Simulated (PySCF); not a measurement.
Cards and structures have been mixed up. Pair them.

Structures:
1. `C/C=C(/[SiH3])OC(=O)OC`
2. `C=C[Si](Cl)(Cl)Cl`
3. `N/C=C/C=[NH2+]`
4. `C=C[PH+]1CCSCC1`

Card P (geometry GFN2-xTB):
- Rotational constants A, B, C: 33.549, 2.194, 2.059 GHz
- 13C chemical shifts (computed TMS as zero) by class (GIAO PBE0/pcSseg-1): 170.2 (2 C), 102.5 (1 C) ppm
- Largest of the computed one-bond spin–spin couplings (means over like bonds) (B3LYP/pcJ-1, spin–dipole term left out for some pairs): 13C–1H +176.2 (×2), 13C–1H +162.7, 15N–1H -102.1 (×4), 13C–13C +75.8 (×2), 15N–13C -20.9 (×2) Hz
- Isotropic shieldings of nuclei other than C and H, by class (GIAO PBE0/pcSseg-1): 130 (2 N) ppm
- HOMO energy (PBE0/pcSseg-1): -11.70 eV
- Point group: C2v

Card Q (geometry GFN2-xTB):
* Rotational constants A, B, C: 1.427, 1.234, 1.162 GHz
* 13C chemical shifts (computed TMS as zero) by class (GIAO PBE0/pcSseg-1): 144.5 (1 C), 142.7 (1 C) ppm
* Dipole moment (PBE0/pcSseg-1): 2.14 D
* Point group: Cs
* Isotropic shieldings of nuclei other than C and H, by class (GIAO PBE0/pcSseg-1): 334 (1 Si), 826 (3 Cl) ppm

Card R (geometry GFN2-xTB):
* Rotational constants A, B, C: 2.001, 0.950, 0.656 GHz
* HOMO energy (PBE0/pcSseg-1): -7.13 eV
* 13C chemical shifts (computed TMS as zero) by class (GIAO PBE0/pcSseg-1): 165.3 (1 C), 155.8 (1 C), 133.4 (1 C), 56.4 (1 C), 15.0 (1 C) ppm
* Dipole moment (PBE0/pcSseg-1): 2.00 D
* Point group: C1

Card S (geometry GFN2-xTB):
* Rotational constants A, B, C: 3.215, 0.869, 0.743 GHz
* Isotropic shieldings of nuclei other than C and H, by class (GIAO PBE0/pcSseg-1): 328 (1 P), 458 (1 S) ppm
* Point group: Cs
* HOMO energy (PBE0/pcSseg-1): -10.54 eV
* 13C chemical shifts (computed TMS as zero) by class (GIAO PBE0/pcSseg-1): 159.2 (1 C), 119.9 (1 C), 33.8 (2 C), 27.0 (2 C) ppm

Species are written as SMILES; each is one conformer at its optimised geometry, gas phase, non-relativistic unless stated; the electronic structure was computed with PySCF and density fitting. NMR classes are plain means over equivalent atoms (diastereotopic ones count apart unless rotation or inversion swaps them), as if these changed places fast.

Task: Which card belongs to which structure?

Result: P = 3, Q = 2, R = 1, S = 4. What ties each card to its structure:
- 1 (card R), C5H10O3Si, monoisotopic mass 146.0 u, 9 heavy atoms: 5 C in 5 classes; point group C1; the least shielded carbon (165.3 ppm) is a carbonate carbon; an asymmetric top with C = 0.656 GHz, the lowest such constant on the cards; dipole 2.00 D.
- 2 (card Q), C2H3Cl3Si, monoisotopic mass 159.9 u, 6 heavy atoms: 2 C in 2 classes; the least shielded carbon (144.5 ppm) is a terminal =CH2 carbon; an asymmetric top with C = 1.162 GHz; dipole 2.14 D.
- 3 (card P), [C3H7N2]+, monoisotopic mass 71.1 u, 5 heavy atoms: 3 C in 2 classes; point group C2v; the least shielded carbon (170.2 ppm) is a carbon bonded to C, N and H; an asymmetric top with C = 2.059 GHz, the highest such constant on the cards.
- 4 (card S), [C6H12PS]+, monoisotopic mass 147.0 u, 8 heavy atoms: 6 C in 4 classes; the least shielded carbon (159.2 ppm) is a terminal =CH2 carbon; an asymmetric top with C = 0.743 GHz.

Wall time of the runs: B3LYP/pcJ-1 indirect spin-spin coupling (12 atoms), 18 s; PBE0/pcSseg-1 NMR shielding (4 runs, 9 to 20 atoms), 6.8 s to 1.8 min each. They ran on one thread of AMD EPYC or Arm Neoverse V1 (where recorded). This isn't a like-for-like benchmark. Some hosts were shared with other jobs, which can slow a run.
